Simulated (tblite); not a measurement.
# B2H4S (SMILES BSB): GFN2-xTB

Aim: the energy change on altering one bond length of B2H4S at GFN2-xTB, from 2 runs. 

The results are computed with tblite 0.8.0.

17 further runs of the same task are left out: 17 set aside as unsound or not needed.

### Step 1. The molecule

The species is B2H4S (7 atoms), meant as a singlet with charge 0. SMILES: `BSB`. Geometry: optimised at GFN2-xTB.

Bond lengths: B1–S2 1.776 Å, S2–B3 1.776 Å, B1–H4 1.166 Å, B1–H5 1.166 Å, B3–H6 1.166 Å, B3–H7 1.166 Å. Angles: B1–S2–B3 105.6°, S2–B1–H4 120.6°, S2–B1–H5 117.3°, S2–B3–H6 117.3°, S2–B3–H7 120.6°, H4–B1–H5 122.2°, H6–B3–H7 122.2°.

### Step 2. Vibrational wavenumbers at GFN2-xTB

start.xyz

```xyz
7

B     -1.308192    -0.099454    -0.529589
S     -0.426051     0.513425     0.884788
B      1.282005     0.130795     0.584039
H     -0.739320    -0.626740    -1.400818
H     -2.464700     0.049379    -0.543507
H      2.052516     0.450431     1.398918
H      1.603751    -0.417847    -0.393810
```

calc.py

```python
"""GFN2-xTB harmonic vibrations"""
import json
import numpy as np
from tblite.interface import Calculator
from tblite.interface import symbols_to_numbers
from ase.data import atomic_masses

symbols = list(map(str, np.loadtxt("start.xyz", skiprows=2, usecols=0, dtype=str, ndmin=1)))
numbers = np.array(symbols_to_numbers(symbols))
positions = np.loadtxt("start.xyz", skiprows=2, usecols=(1, 2, 3), ndmin=2) / 0.5291772

calculator = Calculator("GFN2-xTB", numbers, positions, charge=0, uhf=0)
calculator.set("verbosity", 0)
calculator.set("accuracy", 0.01)
wfn = calculator.singlepoint()
h = 0.005  # bohr
n = positions.size
H, D = np.zeros((n, n)), np.zeros((n, 3))
for a in range(n):
    g, d = [], []
    for sign in (1, -1):
        x = positions.ravel().copy()
        x[a] += sign * h
        calculator.update(x.reshape(-1, 3))
        y = calculator.singlepoint()
        g.append(y.get('gradient').ravel())
        d.append(y.get('dipole'))
    H[a], D[a] = (g[0] - g[1]) / (2 * h), (d[0] - d[1]) / (2 * h)
mass = np.repeat(atomic_masses[numbers], 3)
H = (H + H.T) / 2 / np.sqrt(np.outer(mass, mass))
# project out translations and rotations
com = positions - atomic_masses[numbers] @ positions / atomic_masses[numbers].sum()
T = [np.tile(v, len(numbers)) for v in np.eye(3)] + [np.cross(com, v).ravel() for v in np.eye(3)]
U, sv, _ = np.linalg.svd((np.array(T) * np.sqrt(mass)).T)
Q = U[:, (sv > 1e-3 * sv.max()).sum():]
w, V = np.linalg.eigh(Q.T @ H @ Q)
freq = np.sign(w) * np.sqrt(np.abs(w)) * 5140.487
inten = (((Q @ V).T / np.sqrt(mass)) @ D) ** 2
inten = inten.sum(axis=1) * 974.88
print(f"E = {wfn.get('energy'):.8f} Eh, max gradient {np.abs(wfn.get('gradient')).max():.2e} Eh/bohr")
print("mode   frequency/cm^-1   IR/(km/mol)")
for i, (v, s) in enumerate(zip(freq, inten), 1):
    print(f"{i:4d} {v:14.2f} {s:14.3f}")
zpe = freq[freq > 0].sum() / 2 / 219474.63
print(f"imaginary modes: {(freq < -10).sum()}, zero-point energy {zpe:.6f} Eh = {zpe * 27.211386:.4f} eV")
out = {k: np.asarray(wfn.get(k)).tolist() for k in ("energy", "gradient", "charges", "dipole", "orbital-energies", "orbital-occupations")}
out.update(symbols=symbols, positions=(positions * 0.529177210903).tolist(), frequencies=freq.tolist(), intensities=inten.tolist(), zpe=zpe)
json.dump(out, open("results.json", "w"))
```

Launch:

```
$ python calc.py
```

The log of the run:

```text
E = -7.77986273 Eh, max gradient 2.78e-05 Eh/bohr
mode   frequency/cm^-1   IR/(km/mol)
   1         227.38          0.318
   2         265.40          0.000
   3         289.45          0.064
   4         765.98          1.530
   5         785.96          0.934
   6         792.01        267.344
   7         797.51         51.111
   8         802.37          0.007
   9         863.05         20.986
  10        1159.47        121.395
  11        1173.74         46.884
  12        2656.85         79.263
  13        2662.25         64.389
  14        2710.85         68.171
  15        2715.27        100.854
imaginary modes: 0, zero-point energy 0.042528 Eh = 1.1572 eV
```

It took 0.38 s on 1 thread of Arm Neoverse N1, shared host.

### Step 3. The distorted shape: energy and gradient at GFN2-xTB

job.py

```python
import json
import numpy as np
from ase import Atom, Atoms
from tblite.ase import TBLite
from ase.units import kJ, mol as mol_
from ase.units import Debye

atoms = Atoms([
    Atom("B", (-1.468255, 0.174177, -0.040059)),
    Atom("S", (-0.587215, 0.787357, 1.375021)),
    Atom("B", (1.120585, 0.404397, 1.072971)),
    Atom("H", (-0.898825, -0.352753, -0.911309)),
    Atom("H", (-2.624485, 0.324217, -0.054599)),
    Atom("H", (1.891175, 0.724907, 1.887141)),
    Atom("H", (1.602740, -0.417850, -0.394420)),
])
start = atoms.get_positions()

atoms.calc = TBLite(method="GFN2-xTB", accuracy=0.1, spin_polarization=1.0)
print(f"Energy: {atoms.get_potential_energy() / (kJ / mol_):.6f} kJ/mol")
print(f"Dipole: {np.linalg.norm(atoms.get_dipole_moment()) / Debye:.4f} D")
print("Charges:", np.round(atoms.get_charges(), 4))
print("Forces (eV/angstrom):")
for a, F in zip(atoms, atoms.get_forces()):
    print(f"{a.symbol:<2} {F[0]:11.6f} {F[1]:11.6f} {F[2]:11.6f}")
json.dump(dict(energy=atoms.get_potential_energy(), forces=atoms.get_forces().tolist(), dipole=atoms.get_dipole_moment().tolist(), charges=atoms.get_charges().tolist(),
               symbols=atoms.get_chemical_symbols(), start=start.tolist(), final=atoms.positions.tolist()), open("results.json", "w"))
```

Launch:

```
$ python job.py
```

The log of the run:

```text
------------------------------------------------------------
  cycle        total energy    energy error   density error
------------------------------------------------------------
      1     -7.549312468738  -7.6082982E+00   3.0014838E-01
      2     -7.652411090907  -1.0309862E-01   2.1309834E-01
      3     -7.591664514195   6.0746577E-02   1.1298004E-01
      4     -7.687385324008  -9.5720810E-02   5.5421339E-02
      5     -7.722078191483  -3.4692867E-02   2.8839727E-02
      6     -7.721658705954   4.1948553E-04   1.3851795E-02
      7     -7.722621247677  -9.6254172E-04   5.7799977E-03
      8     -7.722689476170  -6.8228493E-05   1.3106738E-03
      9     -7.722700996329  -1.1520159E-05   5.3701412E-04
     10     -7.722703486704  -2.4903755E-06   1.5222675E-04
     11     -7.722703655017  -1.6831252E-07   9.1739917E-05
     12     -7.722703754693  -9.9676404E-08   4.2674024E-05
     13     -7.722703761691  -6.9978556E-09   1.3809501E-05
     14     -7.722703763108  -1.4167139E-09   3.4885017E-06
     15     -7.722703763168  -6.0410343E-11   2.5533205E-07
------------------------------------------------------------

 total:                                   0.006 sec
Energy: -20275.955940 kJ/mol
Dipole: 0.4125 D
Charges: [ 0.2779 -0.1904  0.2883 -0.0779 -0.0741 -0.0612 -0.1626]
Forces (eV/angstrom):
B    -0.086759   -0.008825   -0.048738
S     0.507052   -0.232235   -0.316033
B     0.444808   -1.265474   -2.341343
H    -0.005272    0.023682    0.047529
H    -0.017911    0.003803    0.007192
H     0.096489   -0.167838   -0.296135
H    -0.938407    1.646887    2.947528
```

It took 0.3 s on 1 thread of Arm Neoverse N1, shared host.

### Step 4. Summary of results

At GFN2-xTB:

```
                                                         quantity         value
                                        first shape: total energy   -7.77986 Eh
                                       first shape: dipole moment        1.30 D
                                         first shape: HOMO energy     -11.26 eV
                                         first shape: LUMO energy      -7.84 eV
                                       first shape: HOMO–LUMO gap       3.42 eV
                            first shape: largest force on an atom    0.002 eV/Å
                          first shape: lowest harmonic wavenumber      227 cm⁻¹
                         first shape: highest harmonic wavenumber     2715 cm⁻¹
                                   first shape: zero-point energy  111.7 kJ/mol
                                    distorted shape: total energy   -7.72270 Eh
                                   distorted shape: dipole moment        0.41 D
                        distorted shape: largest force on an atom    3.504 eV/Å
energy change with the B3–H7 bond stretched from 1.166 to 1.750 Å      1.555 eV
```

With the B3–H7 bond stretched from 1.166 to 1.750 Å the energy rises by 1.56 eV (36 kcal/mol). All 15 modes (first shape) are real, so the shape is a minimum at this level.
